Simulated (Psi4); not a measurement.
**CH6Si (SiMeH3): HF/3-21G**

Aim: the energy change on altering one bond length of CH6Si (SiMeH3) at HF/3-21G, from 2 runs. 

The results are computed with Psi4 1.11.

5 further runs of the same task are left out: 4 that didn't finish, 1 set aside as unsound or not needed.

### 1 The system as given

CH6Si: 8 atoms, total charge 0, spin state singlet. SMILES: `[H][Si]([H])([H])C`. Geometry: relaxed at GFN2-xTB.

Bond lengths: Si1–C2 1.895 Å, C2–H3 1.086 Å, C2–H4 1.087 Å, C2–H5 1.087 Å, Si1–H6 1.465 Å, Si1–H7 1.465 Å, Si1–H8 1.465 Å. Some angles: Si1–C2–H3 111.3°, Si1–C2–H4 111.3°, Si1–C2–H5 111.3°, C2–Si1–H6 109.6°, C2–Si1–H7 109.6°, C2–Si1–H8 109.6°, H3–C2–H4 107.5°, H3–C2–H5 107.6°, H4–C2–H5 107.6°, H6–Si1–H7 109.4°.

### 2 The energy at HF/3-21G

File job.inp:

```
memory 1600 MB

molecule mol {
  0 1
  Si    -0.001940     0.003040    -0.911630
  C      0.002260    -0.003450     0.983790
  H     -1.007880     0.045000     1.380680
  H      0.551160     0.846440     1.380230
  H      0.466040    -0.905320     1.373720
  H      1.377200    -0.025270    -1.405730
  H     -0.667430     1.214970    -1.396360
  H     -0.719410    -1.175410    -1.404700
  symmetry c1
}

set basis 3-21G
set puream true
set e_convergence 1e-09
set d_convergence 1e-08
set scf_type pk

energy_value, wavefunction = energy("scf", return_wfn=True)
```

On the command line:

```sh
psi4 -i job.inp -o job.out -n 1
```

job.out (excerpt; [...] marks lines left out):

```text
[...]
  Running in c1 symmetry.
[...]
  Nuclear repulsion =   62.765006577323000
[...]
  Multiplicity = 1
[...]
  Nalpha       = 13
  Nbeta        = 13
[...]
    Number of basis functions: 34
[...]
   @RHF iter   1:  -328.48597699149053   -6.42056e-01   7.12560e-03 ADIIS/DIIS
[...]
   @RHF iter   9:  -328.52510654815393   -5.34328e-12   6.68647e-09 DIIS
[...]
    Orbital Energies [Eh]
    ---------------------
    Doubly Occupied:
       1A    -68.283891     2A    -11.151760     3A     -6.096807
       4A     -4.192685     5A     -4.192684     6A     -4.191909
       7A     -0.950510     8A     -0.715177     9A     -0.563875
      10A     -0.563691    11A     -0.469158    12A     -0.469127
      13A     -0.449896
[...]
  @RHF Final Energy:  -328.52510654815393
   => Energetics <=
    Nuclear Repulsion Energy =             62.7650065773229997
    One-Electron Energy =                -577.9978876351166264
    Two-Electron Energy =                 186.7077745096397052
    Total Energy =                       -328.5251065481539285
[...]
 Multipole Moments:
 ------------------------------------------------------------------------------------
     Multipole            Electronic (a.u.)      Nuclear  (a.u.)        Total (a.u.)
 ------------------------------------------------------------------------------------
 L = 1.  Multiply by 2.5417464519 to convert [e a0] to [Debye]
 Dipole X            :         -0.0024027            0.0030289            0.0006263
 Dipole Y            :          0.0042553           -0.0049554           -0.0007002
 Dipole Z            :         -1.4090840            1.6021305            0.1930465
 Magnitude           :                                                    0.1930488
[...]
```

Wall time 1.2 s (1 thread of AMD EPYC 9R45 (Zen 5), shared host); peak memory 0.18 GiB.

### 3 The distorted shape at the same level

File job.inp:

```
memory 1600 mb

molecule m {
  0 1
  Si    -0.002570     0.004014    -1.195992
  C      0.002260    -0.003450     0.983790
  H     -1.007880     0.045000     1.380680
  H      0.551160     0.846440     1.380230
  H      0.466040    -0.905320     1.373720
  H      1.376570    -0.024296    -1.690092
  H     -0.668060     1.215944    -1.680722
  H     -0.720040    -1.174436    -1.689062
  symmetry c1
}

set globals {
  basis 3-21G
  puream true
  e_convergence 1e-09
  d_convergence 1e-08
  scf_type pk
}

energy("scf")
```

On the command line:

```sh
psi4 -n 1 job.inp job.out
```

job.out (excerpt; [...] marks lines left out):

```text
[...]
  Running in c1 symmetry.
[...]
  Nuclear repulsion =   58.469450262915821
[...]
  Multiplicity = 1
[...]
  Nalpha       = 13
  Nbeta        = 13
[...]
    Number of basis functions: 34
[...]
   @RHF iter   1:  -328.47291834082768   -8.73917e-01   6.61613e-03 DIIS/ADIIS
[...]
   @RHF iter   9:  -328.50811919421284   -7.90124e-12   8.40143e-09 DIIS
[...]
    Orbital Energies [Eh]
    ---------------------
    Doubly Occupied:
       1A    -68.299065     2A    -11.165426     3A     -6.108692
       4A     -4.205049     5A     -4.205048     6A     -4.203083
       7A     -0.925207     8A     -0.719503     9A     -0.549174
      10A     -0.548984    11A     -0.479626    12A     -0.479597
      13A     -0.410081
[...]
  @RHF Final Energy:  -328.50811919421284
   => Energetics <=
    Nuclear Repulsion Energy =             58.4694502629158208
    One-Electron Energy =                -569.3580675096392270
    Two-Electron Energy =                 182.3804980525106032
    Total Energy =                       -328.5081191942127816
[...]
 Multipole Moments:
 ------------------------------------------------------------------------------------
     Multipole            Electronic (a.u.)      Nuclear  (a.u.)        Total (a.u.)
 ------------------------------------------------------------------------------------
 L = 1.  Multiply by 2.5417464519 to convert [e a0] to [Debye]
 Dipole X            :         -0.0033374            0.0036395            0.0003021
 Dipole Y            :          0.0056368           -0.0058994           -0.0002626
 Dipole Z            :         -1.8221360            1.8777327            0.0555967
 Magnitude           :                                                    0.0555981
[...]
```

Run time: 1.1 s. Hardware: 1 thread of AMD EPYC 9R45 (Zen 5), shared host; peak memory 0.18 GiB.

### 4 Summary of results

At HF/3-21G:

| quantity | value |
| --- | --- |
| first shape: total energy | -328.52511 Eh |
| first shape: dipole moment | 0.49 D |
| first shape: HOMO energy | -12.24 eV |
| first shape: LUMO energy | 4.81 eV |
| first shape: HOMO–LUMO gap | 17.05 eV |
| distorted shape: total energy | -328.50812 Eh |
| distorted shape: dipole moment | 0.14 D |
| distorted shape: HOMO energy | -11.16 eV |
| distorted shape: LUMO energy | 4.34 eV |
| distorted shape: HOMO–LUMO gap | 15.50 eV |
| energy change with the Si1–C2 bond stretched from 1.895 to 2.180 Å | 0.462 eV |

What this shows: With the Si1–C2 bond stretched from 1.895 to 2.180 Å the energy rises by 0.46 eV (44.6 kJ/mol). The first shape isn't relaxed at this level, so the change isn't measured from a minimum.
